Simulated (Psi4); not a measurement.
# CHF2O (SMILES O[C](F)F) at UOMP2/6-311+G(d,p) (density fitting for correlation)

Aim: the vertical doublet–quartet gap of CHF2O at UOMP2/6-311+G** (density fitting for correlation), from 2 runs. 

Program for the calculation: Psi4 1.11.

1 further run of the same task is left out (set aside as unsound or not needed).

### Step 1. The system as given

CHF2O: 5 atoms, total charge 0, spin state doublet. As SMILES, `O[C](F)F`. Geometry: relaxed at GFN2-xTB. This is one conformer, not always the lowest.

Bond lengths: O1–C2 1.317 Å, C2–F3 1.344 Å, C2–F4 1.345 Å, O1–H5 0.974 Å. Angles: O1–C2–F3 116.5°, O1–C2–F4 116.3°, F3–C2–F4 108.6°, C2–O1–H5 115.0°.

### Step 2. A single-point energy at UOMP2/6-311+G(d,p) (density fitting for correlation)

Contents of chf2o.in:

```
memory 1.6 GB

molecule mol {
  0 2
  O     -0.219730     0.891390    -0.426260
  C      0.113490    -0.378530    -0.328810
  F      1.066290    -0.680990     0.569830
  F     -0.899720    -1.252730    -0.190070
  H     -0.060340     1.420850     0.375310
  symmetry c1
}

set basis 6-311+G**
set reference uhf
set puream true
set e_convergence 1e-09
set d_convergence 1e-08
set scf_type pk
set num_frozen_docc 4
set maxiter 200

energy_value, wavefunction = energy('omp2', return_wfn=True)
print_variables()
```

Run with:

```
$ psi4 -i chf2o.in -o chf2o.out -n 1
```

chf2o.out:

```text
[...]
  Running in c1 symmetry.
[...]
  Nuclear repulsion =  124.745774101078439
[...]
  Multiplicity = 2
[...]
  Nalpha       = 17
  Nbeta        = 16
[...]
    Number of basis functions: 94
[...]
   @UHF iter   1:  -312.11828941144358   -6.33545e-01   5.63707e-03 DIIS/ADIIS
[...]
   @UHF iter  15:  -312.23095383731373   -1.30740e-12   3.34800e-09 DIIS
[...]
   @S^2 Observed:                7.549931870E-01
[...]
    Orbital Energies [Eh]
    ---------------------
    Alpha Occupied:
       1A    -26.350991     2A    -26.340629     3A    -20.641301
       4A    -11.486019     5A     -1.709259     6A     -1.638706
       7A     -1.467837     8A     -0.971397     9A     -0.844377
      10A     -0.810092    11A     -0.800996    12A     -0.721182
      13A     -0.702597    14A     -0.661015    15A     -0.626370
      16A     -0.593616    17A     -0.435900
    Alpha Virtual:
      18A      0.069282    19A      0.101135    20A      0.106837
      21A      0.108601    22A      0.205037    23A      0.240034
      24A      0.270328    25A      0.287597    26A      0.322964
[...]
  @UHF Final Energy:  -312.23095383731373
   => Energetics <=
    Nuclear Repulsion Energy =            124.7457741010784389
    One-Electron Energy =                -681.0733955420694201
    Two-Electron Energy =                 244.0966676036771901
    Total Energy =                       -312.2309538373137343
  UHF NO Occupations:
  HONO-2 :   15  A 1.9996064
  HONO-1 :   16  A 1.9987636
[...]
 Multipole Moments:
 ------------------------------------------------------------------------------------
     Multipole            Electronic (a.u.)      Nuclear  (a.u.)        Total (a.u.)
 ------------------------------------------------------------------------------------
 L = 1.  Multiply by 2.5417464519 to convert [e a0] to [Debye]
 Dipole X            :          0.3535333           -0.2013508            0.1521825
 Dipole Y            :         -2.0626140            2.7997459            0.7371319
 Dipole Z            :          0.4121122           -0.0531484            0.3589639
 Magnitude           :                                                    0.8338932
[...]
	Warning: cc_lambda option is changed to TRUE
	For this residual convergence, default PCG convergence is:     1.00e-07
[...]
	DF-SCS-MP2 Total Energy (a.u.)     :  -312.92987569125017
	DF-SOS-MP2 Total Energy (a.u.)     :  -312.91558871382318
[...]
	DF-SCS-OMP2 Total Energy (a.u.)    :  -312.94104757721561
	DF-SOS-OMP2 Total Energy (a.u.)    :  -312.87051012984745
	DF-SCS(N)-OMP2 Total Energy (a.u.) :  -312.58688794675703
[...]
	DF-OMP2 Total Energy (a.u.)        :  -312.97277915435404
[...]
```

It took 48 s on 1 thread of Intel Xeon 6975P-C (Granite Rapids), shared host; peak memory 0.34 GiB.

### Step 3. The quartet at the same level

Contents of calc.py:

```python
import psi4

psi4.set_memory('1600 MB')
psi4.set_num_threads(1)
psi4.core.set_output_file('run.log', False)

geom = psi4.geometry("""
0 4
O     -0.41522952     1.68448297    -0.80551466
C      0.21446502    -0.71531803    -0.62136085
F      2.01499607    -1.28688459     1.07682264
F     -1.70022439    -2.36731661    -0.35918024
H     -0.11402607     2.68501736     0.70923311
units bohr
symmetry c1
""")

options = {'basis': '6-311+G**', 'reference': 'uhf', 'puream': True, 'e_convergence': 1e-09, 'd_convergence': 1e-08, 'scf_type': 'pk', 'num_frozen_docc': 4, 'maxiter': 200}
psi4.set_options(options)

e_tot, wfn = psi4.energy('omp2', return_wfn=True)
print('E =', round(e_tot, 9))
for k, v in sorted(psi4.core.scalar_variables().items()):
    print(f'{k:45s} {v:18.10f}')
```

Run with:

```
$ python calc.py
```

run.log:

```text
[...]
  Running in c1 symmetry.
[...]
  Nuclear repulsion =  124.745774096264256
[...]
  Multiplicity = 4
[...]
  Nalpha       = 18
  Nbeta        = 15
[...]
    Number of basis functions: 94
[...]
   @UHF iter   1:  -311.77938895657155   -2.94645e-01   4.85405e-03 DIIS/ADIIS
[...]
   @UHF iter  20:  -311.93170955655029   -2.89901e-12   5.05514e-09 DIIS
[...]
   @S^2 Observed:                3.759413734E+00
[...]
    Orbital Energies [Eh]
    ---------------------
    Alpha Occupied:
       1A    -26.421631     2A    -26.410415     3A    -20.869976
       4A    -11.574010     5A     -1.791334     6A     -1.706307
       7A     -1.691063     8A     -1.104117     9A     -0.958481
      10A     -0.951347    11A     -0.905996    12A     -0.822534
      13A     -0.820702    14A     -0.767540    15A     -0.753174
      16A     -0.722326    17A     -0.540621    18A     -0.184348
    Alpha Virtual:
      19A      0.065025    20A      0.079644    21A      0.085163
      22A      0.141568    23A      0.204573    24A      0.218307
      25A      0.247493    26A      0.275153    27A      0.287836
[...]
  @UHF Final Energy:  -311.93170955655029
   => Energetics <=
    Nuclear Repulsion Energy =            124.7457740962642561
    One-Electron Energy =                -677.6739983406444026
    Two-Electron Energy =                 240.9965146878298015
    Total Energy =                       -311.9317095565502882
  UHF NO Occupations:
  HONO-2 :   16  A 1.0000000
  HONO-1 :   17  A 1.0000000
[...]
 Multipole Moments:
 ------------------------------------------------------------------------------------
     Multipole            Electronic (a.u.)      Nuclear  (a.u.)        Total (a.u.)
 ------------------------------------------------------------------------------------
 L = 1.  Multiply by 2.5417464519 to convert [e a0] to [Debye]
 Dipole X            :          0.1834980           -0.2013508           -0.0178529
 Dipole Y            :         -3.5861911            2.7997459           -0.7864452
 Dipole Z            :         -1.1561495           -0.0531484           -1.2092979
 Magnitude           :                                                    1.4426421
[...]
	Warning: cc_lambda option is changed to TRUE
	For this residual convergence, default PCG convergence is:     1.00e-07
[...]
	DF-SCS-MP2 Total Energy (a.u.)     :  -312.58839213847318
	DF-SOS-MP2 Total Energy (a.u.)     :  -312.57469909236465
[...]
	DF-SCS-OMP2 Total Energy (a.u.)    :  -312.60186356253070
	DF-SOS-OMP2 Total Energy (a.u.)    :  -312.53292823604056
	DF-SCS(N)-OMP2 Total Energy (a.u.) :  -312.26650752488769
[...]
	DF-OMP2 Total Energy (a.u.)        :  -312.63466767838509
[...]
```

Run time: 53 s. Hardware: 1 thread of Intel Xeon 6975P-C (Granite Rapids), shared host; peak memory 0.34 GiB.

### Step 4. What came out

At UOMP2/6-311+G** (density fitting for correlation), 4 core orbitals frozen:

| quantity | value |
| --- | --- |
| doublet: total energy | -312.97278 Eh |
| doublet: HOMO energy (Hartree–Fock orbitals) (highest over α and β) | -11.86 eV |
| doublet: LUMO energy (Hartree–Fock orbitals) (lowest over α and β) | 1.50 eV |
| doublet: correlation energy (4 core orbitals frozen) | -741.8 mEh |
| doublet: ⟨S²⟩ of the reference determinant | 0.755 |
| quartet: total energy | -312.63467 Eh |
| quartet: HOMO energy (Hartree–Fock orbitals) (highest over α and β) | -5.02 eV |
| quartet: LUMO energy (Hartree–Fock orbitals) (lowest over α and β) | -3.23 eV |
| quartet: correlation energy (4 core orbitals frozen) | -703.0 mEh |
| quartet: ⟨S²⟩ of the reference determinant | 3.759 |
| vertical energy of the quartet above the doublet | 9.200 eV |

At this shape the quartet lies 9.20 eV (212 kcal/mol) above the doublet.
